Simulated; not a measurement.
bcc Li, treated with PBEsol (plane waves, PAW).

Run with plane-wave cutoff 520 eV, 18×18×18 k mesh, Fermi–Dirac smearing 0.1 eV, perturbation theory, force constants from a 6×6×6 q mesh, scalar-relativistic PAW data made under PBE.

Quasi-harmonic isothermal bulk modulus against temperature at zero pressure (zero-point motion included); the last value is withheld.

```
T (K)  isothermal bulk modulus (GPa)
-----  -----------------------------
300                             11.9
400                             11.3
500                             10.6
600                             10.0
700                              9.4
800                                ?
```

Task: Fit a straight line to the rows shown and predict the value at 800 K.

Result: Means: 500 K and 10.64 GPa. Σ(T − T̄)(y − ȳ) = -630.0 and Σ(T − T̄)² = 100000, so the slope is -0.0063 GPa/K. At 800 K: 10.64 + (-0.0063) × 300 = 8.8 GPa. The run gives 8.7 GPa.

Anharmonicity beyond the change of volume is left out, and so is the electrons' share. Melting isn't seen either: real lithium melts between 400 and 500 K, so the values from 500 K up are for a hypothetical bcc solid.
